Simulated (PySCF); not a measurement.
# NaLi+: bond curves at several levels of theory

What are the lowest state that PBE0 finds, the bond length, vibrational wavenumber and bond energy of NaLi+, and how much do these hang on the method?

The runs use PySCF 2.14.0; Na STO-3G, Li STO-3G, no relativity.

### 1 The job

A driver script around PySCF takes these settings:

| Property | Result |
| --- | --- |
| atoms | Na, Li |
| charge | 1 |
| basis | Na STO-3G, Li STO-3G |
| Hamiltonian | no relativity |
| basis functions | 14 |
| electrons treated | 13 |
| masses in u | 22.9898, 7.0160 |
| levels | PBE0, PBE, r²SCAN, PBEsol, MN15, BHandHLYP, HF, MP2, SCS-MP2, CCSD, CCSD(T) |
| grid | 80 radial by 434 angular points |
| occupations | held fixed by the projection of orbital angular momentum |
| dissociation limit | Na+ + Li, each in its ground configuration |
| starting distance in angstrom | 2.960 |
| values of 2S to try | 1, 3 |

After the search, every level is run at each distance in turn; below they are sorted by level.

### 2 Search for the lowest state

At the starting distance of 2.960 Å the search finds these solutions (others can lie among them):

```tsv
2Ms+1	unpaired	term	E (eV)	⟨S²⟩	⟨Lz²⟩	μ (D)
2	σ ↑	²Σ⁺	0.00	0.75	0.00	1.28
2	π ↑	²Π	3.09	0.75	1.00	-3.15
```

2 of 3 solutions are listed, lowest first.

A term symbol stands only where ⟨S²⟩ and ⟨Lz²⟩ are near those of a pure state. A positive dipole points from Na to Li; in an ion it is taken about the centre of mass and does not tell which atom is negative.

Followed over a short scan are these candidates:

```tsv
2Ms+1	unpaired	R at minimum (Å)	energy at minimum (eV)
2	σ ↑	2.91	0.00
```

The search made 3 SCF attempts at the starting distance; with the short scans it took 0.69 s of wall time (1 thread, shared host).

### 3 The PBE0 curve of the lowest state

State followed: ²Σ⁺ (doublet), unpaired electrons σ ↑. The scan is laid around 2.913 Å.

Output of the SCF at 2.913 Å:

```text
******** <class 'pyscf.dft.uks_symm.SymAdaptedUKS'> ********
method = SymAdaptedUKS
initial guess = minao
damping factor = 0
level_shift factor = 0
DIIS = <class 'pyscf.scf.diis.CDIIS'>
diis_start_cycle = 1
diis_space = 10
diis_damp = 0
SCF conv_tol = 1e-09
SCF conv_tol_grad = None
SCF max_cycles = 60
direct_scf = False
max_memory 909 MB (current use 216 MB)
number electrons alpha = 7  beta = 6
XC library pyscf.dft.libxc version 7.0.0
    S. Lehtola, C. Steigemann, M. J.T. Oliveira, and M. A.L. Marques.,  SoftwareX 7, 1–5 (2018)
XC functionals = PBE0
    C. Adamo and V. Barone.,  J. Chem. Phys. 110, 6158 (1999)
    M. Ernzerhof and G. E. Scuseria.,  J. Chem. Phys. 110, 5029 (1999)
small_rho_cutoff = 0
Overwritten attributes  get_jk get_k get_hcore get_occ get_j  of <class 'pyscf.dft.uks_symm.SymAdaptedUKS'>
Set gradient conv threshold to 3.16228e-05
init E= -167.432025222394
cycle= 1 E= -167.431789301442  delta_E= 0.000236  |g|= 0.000448  |ddm|= 0.00811
cycle= 2 E= -167.431789480196  delta_E= -1.79e-07  |g|= 0.000213  |ddm|= 0.00114
cycle= 3 E= -167.431789504066  delta_E= -2.39e-08  |g|= 4e-05  |ddm|= 0.000277
cycle= 4 E= -167.43178950732  delta_E= -3.25e-09  |g|= 4.86e-06  |ddm|= 0.000177
cycle= 5 E= -167.431789507472  delta_E= -1.52e-10  |g|= 5.24e-07  |ddm|= 4.69e-05
Extra cycle  E= -167.431789507473  delta_E= -1.39e-12  |g|= 1.6e-07  |ddm|= 3.37e-06
converged SCF energy = -167.431789507473  <S^2> = 0.75000478  2S+1 = 2.0000048
```

The curve and what changes along it:

```tsv
R (Å)	E (eV)	μ (D)	Mulliken charge of Na (e)	Mayer bond order	⟨S²⟩	HOMO (eV)	LUMO (eV)
2.5052	0.1718	1.58	0.91	0.14	0.75	-9.00	-5.64
2.6217	0.0809	1.54	0.91	0.14	0.75	-8.85	-5.47
2.7382	0.0267	1.48	0.91	0.15	0.75	-8.70	-5.29
2.8256	0.0062	1.41	0.91	0.15	0.75	-8.57	-5.15
2.9130	0.0000	1.33	0.92	0.14	0.75	-8.45	-5.01
3.0004	0.0058	1.23	0.92	0.14	0.75	-8.32	-4.87
3.1169	0.0285	1.08	0.92	0.14	0.75	-8.14	-4.67
3.2626	0.0745	0.85	0.93	0.13	0.75	-7.92	-4.43
3.4373	0.1455	0.52	0.94	0.11	0.75	-7.67	-4.15
3.6704	0.2505	0.00	0.95	0.09	0.75	-7.34	-3.80
```

Fit: Re = 2.912 Å, ωe = 282.0 cm⁻¹, ωexe = 2.22 cm⁻¹, αe = 0.00319 cm⁻¹, Be = 0.3699 cm⁻¹, De = 0.79 eV, μ = 1.33 D.

Orbitals nearest the gap at 2.913 Å:

```tsv
spin	orbital	ε (eV)	filled	made of
α	σ	-37.27	yes	Na p 100 %
α	π	-37.27	yes	Na p 100 %
α	π	-37.27	yes	Na p 100 %
β	π	-37.22	yes	Na p 100 %
β	π	-37.22	yes	Na p 100 %
β	σ	-37.18	yes	Na p 100 %
α	σ	-8.45	yes	Li s 71 %, Li p 21 %
β	σ	-5.01	no	Li s 74 %, Li p 14 %, Na s 11 %
α	σ	-3.61	no	Li p 66 %, Li s 28 %
α	π	-3.57	no	Li p 99 %
β	σ	-2.78	no	Li p 70 %, Li s 22 %
```

Polarisability there: 27.3 bohr³ along the bond, 40.2 across it.

### 4 PBE (GGA)

Output of the SCF at 2.913 Å:

```text
[... 13 set-up lines left out, the same as in an earlier log ...]
max_memory 909 MB (current use 231 MB)
[... 3 set-up lines left out, the same as in an earlier log ...]
XC functionals = PBE
    J. P. Perdew, K. Burke, and M. Ernzerhof.,  Phys. Rev. Lett. 77, 3865 (1996)
    J. P. Perdew, K. Burke, and M. Ernzerhof.,  Phys. Rev. Lett. 78, 1396 (1997)
    J. P. Perdew, K. Burke, and M. Ernzerhof.,  Phys. Rev. Lett. 77, 3865 (1996)
    J. P. Perdew, K. Burke, and M. Ernzerhof.,  Phys. Rev. Lett. 78, 1396 (1997)
[... 2 set-up lines left out, the same as in an earlier log ...]
init E= -167.391127431455
cycle= 1 E= -167.391404607431  delta_E= -0.000277  |g|= 0.0189  |ddm|= 0.0449
cycle= 2 E= -167.391450164829  delta_E= -4.56e-05  |g|= 0.0149  |ddm|= 0.0235
cycle= 3 E= -167.391530433564  delta_E= -8.03e-05  |g|= 0.000116  |ddm|= 0.0113
cycle= 4 E= -167.391530443367  delta_E= -9.8e-09  |g|= 1.9e-06  |ddm|= 0.000295
cycle= 5 E= -167.391530443374  delta_E= -6.59e-12  |g|= 7.94e-08  |ddm|= 9.23e-06
Extra cycle  E= -167.391530443374  delta_E= -5.68e-14  |g|= 8.34e-09  |ddm|= 2.55e-07
converged SCF energy = -167.391530443374  <S^2> = 0.75000633  2S+1 = 2.0000063
```

Re = 2.911 Å, ωe = 280.1 cm⁻¹, ωexe = 2.06 cm⁻¹, αe = 0.00307 cm⁻¹, Be = 0.3702 cm⁻¹, De = 0.83 eV, μ = 1.42 D. 1.2 s of CPU time for 12 points, integrals apart.

### 5 r²SCAN

Log of the SCF at 2.913 Å:

```text
[... 13 set-up lines left out, the same as in an earlier log ...]
max_memory 909 MB (current use 236 MB)
[... 3 set-up lines left out, the same as in an earlier log ...]
XC functionals = R2SCAN
    J. W. Furness, A. D. Kaplan, J. Ning, J. P. Perdew, and J. Sun.,  J. Phys. Chem. Lett. 11, 8208-8215 (2020)
    J. W. Furness, A. D. Kaplan, J. Ning, J. P. Perdew, and J. Sun.,  J. Phys. Chem. Lett. 11, 9248-9248 (2020)
    J. W. Furness, A. D. Kaplan, J. Ning, J. P. Perdew, and J. Sun.,  J. Phys. Chem. Lett. 11, 8208-8215 (2020)
    J. W. Furness, A. D. Kaplan, J. Ning, J. P. Perdew, and J. Sun.,  J. Phys. Chem. Lett. 11, 9248-9248 (2020)
[... 2 set-up lines left out, the same as in an earlier log ...]
init E= -167.511973507734
cycle= 1 E= -167.512053545625  delta_E= -8e-05  |g|= 0.00416  |ddm|= 0.0234
cycle= 2 E= -167.512059489694  delta_E= -5.94e-06  |g|= 0.0027  |ddm|= 0.00687
cycle= 3 E= -167.512062309735  delta_E= -2.82e-06  |g|= 0.000119  |ddm|= 0.00228
cycle= 4 E= -167.512062387584  delta_E= -7.78e-08  |g|= 3.15e-06  |ddm|= 0.00112
cycle= 5 E= -167.512062387619  delta_E= -3.47e-11  |g|= 2.84e-07  |ddm|= 2.27e-05
Extra cycle  E= -167.512062387619  delta_E= -1.42e-13  |g|= 8.3e-08  |ddm|= 7.44e-07
converged SCF energy = -167.512062387619  <S^2> = 0.7500154  2S+1 = 2.0000154
```

Re = 2.909 Å, ωe = 284.9 cm⁻¹, ωexe = 2.20 cm⁻¹, αe = 0.00319 cm⁻¹, Be = 0.3707 cm⁻¹, De = 0.81 eV, μ = 1.37 D.

### 6 PBEsol

The SCF at the reference distance, 2.913 Å, printed:

```text
[... 13 set-up lines left out, the same as in an earlier log ...]
max_memory 909 MB (current use 237 MB)
[... 3 set-up lines left out, the same as in an earlier log ...]
XC functionals = PBEsol
    J. P. Perdew, A. Ruzsinszky, G. I. Csonka, O. A. Vydrov, G. E. Scuseria, L. A. Constantin, X. Zhou, and K. Burke.,  Phys. Rev. Lett. 100, 136406 (2008)
    J. P. Perdew, A. Ruzsinszky, G. I. Csonka, O. A. Vydrov, G. E. Scuseria, L. A. Constantin, X. Zhou, and K. Burke.,  Phys. Rev. Lett. 100, 136406 (2008)
[... 2 set-up lines left out, the same as in an earlier log ...]
init E= -166.94499950023
cycle= 1 E= -166.945455838682  delta_E= -0.000456  |g|= 0.0242  |ddm|= 0.0494
cycle= 2 E= -166.945532548186  delta_E= -7.67e-05  |g|= 0.0189  |ddm|= 0.0308
cycle= 3 E= -166.945662803902  delta_E= -0.00013  |g|= 0.000128  |ddm|= 0.0146
cycle= 4 E= -166.945662813906  delta_E= -1e-08  |g|= 2.58e-06  |ddm|= 0.00027
cycle= 5 E= -166.945662813914  delta_E= -7.96e-12  |g|= 1.23e-07  |ddm|= 8.98e-06
Extra cycle  E= -166.945662813914  delta_E= -1.71e-13  |g|= 4.05e-08  |ddm|= 2.7e-07
converged SCF energy = -166.945662813914  <S^2> = 0.75000998  2S+1 = 2.00001
```

Re = 2.899 Å, ωe = 283.5 cm⁻¹, ωexe = 2.07 cm⁻¹, αe = 0.00304 cm⁻¹, Be = 0.3732 cm⁻¹, De = 0.83 eV, μ = 1.44 D. 0.92 s of CPU time for 12 points, integrals apart.

### 7 MN15 (hybrid meta-GGA)

The SCF at the reference distance, 2.913 Å, printed:

```text
[... 17 set-up lines left out, the same as in an earlier log ...]
XC functionals = MN15
    H. S. Yu, X. He, S. L. Li, and D. G. Truhlar.,  Chem. Sci. 7, 5032-5051 (2016)
    H. S. Yu, X. He, S. L. Li, and D. G. Truhlar.,  Chem. Sci. 7, 5032-5051 (2016)
[... 2 set-up lines left out, the same as in an earlier log ...]
init E= -166.907645116688
cycle= 1 E= -166.911776589029  delta_E= -0.00413  |g|= 0.0239  |ddm|= 0.124
cycle= 2 E= -166.912098806078  delta_E= -0.000322  |g|= 0.013  |ddm|= 0.0449
cycle= 3 E= -166.912185809453  delta_E= -8.7e-05  |g|= 0.0016  |ddm|= 0.0159
cycle= 4 E= -166.912201437591  delta_E= -1.56e-05  |g|= 0.000346  |ddm|= 0.0141
cycle= 5 E= -166.912202109073  delta_E= -6.71e-07  |g|= 8.01e-06  |ddm|= 0.00358
cycle= 6 E= -166.912202109149  delta_E= -7.53e-11  |g|= 4.78e-07  |ddm|= 3.16e-05
Extra cycle  E= -166.912202109149  delta_E= -1.99e-13  |g|= 1.18e-07  |ddm|= 7.96e-07
converged SCF energy = -166.912202109149  <S^2> = 0.75005682  2S+1 = 2.0000568
```

Re = 2.928 Å, ωe = 212.5 cm⁻¹, ωexe = 1.03 cm⁻¹, αe = 0.00479 cm⁻¹, Be = 0.3658 cm⁻¹, De = 0.54 eV, μ = 0.63 D.

### 8 BHandHLYP

Output of the SCF at 2.913 Å:

```text
[... 17 set-up lines left out, the same as in an earlier log ...]
XC functionals = BHANDHLYP
    A. D. Becke.,  J. Chem. Phys. 98, 1372 (1993)
    Defined through Gaussian implementation.
[... 2 set-up lines left out, the same as in an earlier log ...]
init E= -167.54386382285
cycle= 1 E= -167.543971298989  delta_E= -0.000107  |g|= 0.00572  |ddm|= 0.0165
cycle= 2 E= -167.543982890602  delta_E= -1.16e-05  |g|= 0.00267  |ddm|= 0.00724
cycle= 3 E= -167.543985623954  delta_E= -2.73e-06  |g|= 0.000188  |ddm|= 0.00203
cycle= 4 E= -167.543985802122  delta_E= -1.78e-07  |g|= 4.41e-05  |ddm|= 0.00133
cycle= 5 E= -167.543985816389  delta_E= -1.43e-08  |g|= 7.04e-06  |ddm|= 0.000442
cycle= 6 E= -167.543985816665  delta_E= -2.76e-10  |g|= 2.97e-07  |ddm|= 6.79e-05
Extra cycle  E= -167.543985816665  delta_E= -2.27e-13  |g|= 8.32e-08  |ddm|= 8.85e-07
converged SCF energy = -167.543985816665  <S^2> = 0.75001626  2S+1 = 2.0000163
```

Re = 2.895 Å, ωe = 283.7 cm⁻¹, ωexe = 2.30 cm⁻¹, αe = 0.00329 cm⁻¹, Be = 0.3742 cm⁻¹, De = 0.77 eV, μ = 1.29 D. 1.1 s of CPU time for 12 points, integrals apart.

### 9 UHF

The SCF at the reference distance, 2.913 Å, printed:

```text
******** <class 'pyscf.scf.uhf_symm.SymAdaptedUHF'> ********
method = SymAdaptedUHF
[... 13 set-up lines left out, the same as in an earlier log ...]
Overwritten attributes  get_jk get_k get_hcore get_occ get_j  of <class 'pyscf.scf.uhf_symm.SymAdaptedUHF'>
[... 1 set-up line left out, the same as in an earlier log ...]
init E= -167.121743969407
cycle= 1 E= -167.12366110174  delta_E= -0.00192  |g|= 0.0112  |ddm|= 0.0689
cycle= 2 E= -167.123784767609  delta_E= -0.000124  |g|= 0.00328  |ddm|= 0.0243
cycle= 3 E= -167.123798201234  delta_E= -1.34e-05  |g|= 0.00105  |ddm|= 0.0071
cycle= 4 E= -167.123802088472  delta_E= -3.89e-06  |g|= 0.000309  |ddm|= 0.00555
cycle= 5 E= -167.123802685442  delta_E= -5.97e-07  |g|= 0.000129  |ddm|= 0.00213
cycle= 6 E= -167.12380281358  delta_E= -1.28e-07  |g|= 7.28e-06  |ddm|= 0.00147
cycle= 7 E= -167.123802813762  delta_E= -1.82e-10  |g|= 1.42e-06  |ddm|= 5.11e-05
Extra cycle  E= -167.123802813764  delta_E= -1.53e-12  |g|= 5.36e-07  |ddm|= 1.72e-06
converged SCF energy = -167.123802813764  <S^2> = 0.75001524  2S+1 = 2.0000152
```

Re = 2.969 Å, ωe = 269.8 cm⁻¹, ωexe = 2.85 cm⁻¹, αe = 0.00393 cm⁻¹, Be = 0.3557 cm⁻¹, De = 0.65 eV, μ = 0.96 D.

### 10 MP2 and coupled cluster

Reference: UHF; core orbitals frozen: 1.

The coupled-cluster run at the reference distance, 2.913 Å, printed:

```text
******** <class 'pyscf.cc.uccsd.UCCSD'> ********
CC2 = 0
CCSD nocc = (np.int64(6), np.int64(5)), nmo = (13, 13)
frozen orbitals [[0], [0]]
max_cycle = 80
direct = 0
conv_tol = 1e-07
conv_tol_normt = 1e-05
diis_space = 8
diis_start_cycle = 0
diis_start_energy_diff = 1e+09
max_memory 909 MB (current use 237 MB)
Init t2, MP2 energy = -0.039497637896168
Init E_corr(UCCSD) = -0.0394976378963819
cycle = 1  E_corr(UCCSD) = -0.0394691973945074  dE = 2.84405019e-05  norm(t1,t2) = 0.0237037
cycle = 2  E_corr(UCCSD) = -0.0405690266108957  dE = -0.00109982922  norm(t1,t2) = 0.00328235
cycle = 3  E_corr(UCCSD) = -0.0406338116073111  dE = -6.47849964e-05  norm(t1,t2) = 0.000994624
cycle = 4  E_corr(UCCSD) = -0.0406726155166502  dE = -3.88039093e-05  norm(t1,t2) = 0.000219308
cycle = 5  E_corr(UCCSD) = -0.0406698985527093  dE = 2.71696394e-06  norm(t1,t2) = 6.30931e-05
cycle = 6  E_corr(UCCSD) = -0.0406697886402422  dE = 1.09912467e-07  norm(t1,t2) = 1.50608e-05
cycle = 7  E_corr(UCCSD) = -0.040669859428782  dE = -7.07885399e-08  norm(t1,t2) = 7.03034e-06
UCCSD converged
E(UCCSD) = -167.1644726731927  E_corr = -0.04066985942878205
UCCSD(T) correction = -0.00167379935934431
```

Correlation energy (eV) along the bond:

```tsv
R (Å)	MP2	SCS-MP2	CCSD	CCSD(T)	T1
2.505	-1.097	-1.052	n/a	n/a	n/a
2.622	-1.090	-1.045	-1.122	-1.168	0.005
2.738	-1.083	-1.039	-1.116	-1.161	0.005
2.826	-1.079	-1.035	-1.111	-1.157	0.005
2.913	-1.075	-1.032	-1.107	-1.152	0.005
3.000	-1.071	-1.028	-1.103	-1.148	0.005
3.117	-1.066	-1.024	-1.098	-1.143	0.005
3.263	-1.061	-1.020	-1.093	-1.138	0.005
3.437	-1.056	-1.016	-1.088	-1.133	0.005
3.670	-1.051	-1.011	n/a	n/a	n/a
```

UHF-MP2: Re = 2.940 Å, ωe = 275.7 cm⁻¹, ωexe = 2.78 cm⁻¹, αe = 0.00380 cm⁻¹, Be = 0.3629 cm⁻¹, De = 0.68 eV.

UHF-SCS-MP2: Re = 2.943 Å, ωe = 274.8 cm⁻¹, ωexe = 2.79 cm⁻¹, αe = 0.00382 cm⁻¹, Be = 0.3621 cm⁻¹, De = 0.67 eV.

UHF-CCSD: Re = 2.939 Å, ωe = 275.7 cm⁻¹, ωexe = 2.77 cm⁻¹, αe = 0.00381 cm⁻¹, Be = 0.3632 cm⁻¹, De = 0.68 eV.

UHF-CCSD(T): Re = 2.938 Å, ωe = 275.9 cm⁻¹, ωexe = 2.77 cm⁻¹, αe = 0.00381 cm⁻¹, Be = 0.3633 cm⁻¹, De = 0.68 eV.

### 11 All curves

Energy (eV) from each level's lowest point:

```tsv
R (Å)	UHF	UHF-MP2	UHF-SCS-MP2	UHF-CCSD	UHF-CCSD(T)	PBE	PBEsol	r²SCAN	PBE0	MN15	BHandHLYP
2.505	0.219	0.195	0.197	n/a	n/a	0.168	0.161	0.172	0.172	0.116	0.158
2.622	0.113	0.096	0.098	0.095	0.095	0.079	0.074	0.081	0.081	0.054	0.072
2.738	0.045	0.035	0.036	0.035	0.035	0.026	0.023	0.026	0.027	0.019	0.022
2.826	0.016	0.010	0.011	0.010	0.010	0.006	0.004	0.006	0.006	0.005	0.004
2.913	0.002	0.000	0.000	0.000	0.000	0.000	0.000	0.000	0.000	0.000	0.000
3.000	0.000	0.002	0.002	0.002	0.002	0.006	0.007	0.006	0.006	0.002	0.008
3.117	0.013	0.020	0.019	0.020	0.020	0.028	0.032	0.030	0.028	0.014	0.033
3.263	0.048	0.059	0.058	0.060	0.060	0.074	0.081	0.077	0.074	0.039	0.081
3.437	0.105	0.121	0.119	0.122	0.122	0.146	0.155	0.150	0.146	0.082	0.153
3.670	0.190	0.212	0.209	n/a	n/a	0.253	0.264	0.257	0.251	0.149	0.258
```

### 12 Results

Lowest PBE0 solution found, without spin–orbit coupling: ²Σ⁺ (doublet), unpaired electrons σ ↑.

```tsv
level	Re (Å)	ωe (cm⁻¹)	De (eV)	μ (D)
UHF	2.969	269.8	0.65	0.96
UHF-MP2	2.940	275.7	0.68	n/a
UHF-SCS-MP2	2.943	274.8	0.67	n/a
UHF-CCSD	2.939	275.7	0.68	n/a
UHF-CCSD(T)	2.938	275.9	0.68	n/a
PBE	2.911	280.1	0.83	1.42
PBEsol	2.899	283.5	0.83	1.44
r²SCAN	2.909	284.9	0.81	1.37
PBE0	2.912	282.0	0.79	1.33
MN15	2.928	212.5	0.54	0.63
BHandHLYP	2.895	283.7	0.77	1.29
```

De is counted to Na+ + Li in their ground configurations. A positive dipole points from Na to Li; in an ion it is taken about the centre of mass and does not tell which atom is negative.

Time per point (s) on 1 thread, shared host (CPU time, shared integrals of 0.0073 s apart; correlated levels include their reference; CCSD comes with the CCSD(T) run); the times are rough: UHF 0.01, UHF-MP2 0.014, UHF-SCS-MP2 0.014, UHF-CCSD(T) 0.082, PBE 0.096, PBEsol 0.077, r²SCAN 0.14, PBE0 0.14, MN15 0.16, BHandHLYP 0.09.

**Reading.** Bond lengths run from 2.895 Å (BHandHLYP) to 2.969 Å (UHF). CCSD(T) can't serve as the judge here: for a weak bond in this basis it is far from its limit. Among the levels with a De in the table, it runs from 0.54 eV (MN15) to 0.83 eV (PBEsol).

Correlated steps freeze 1 core orbital. The basis is very small, so these numbers show the basis as much as the molecule.
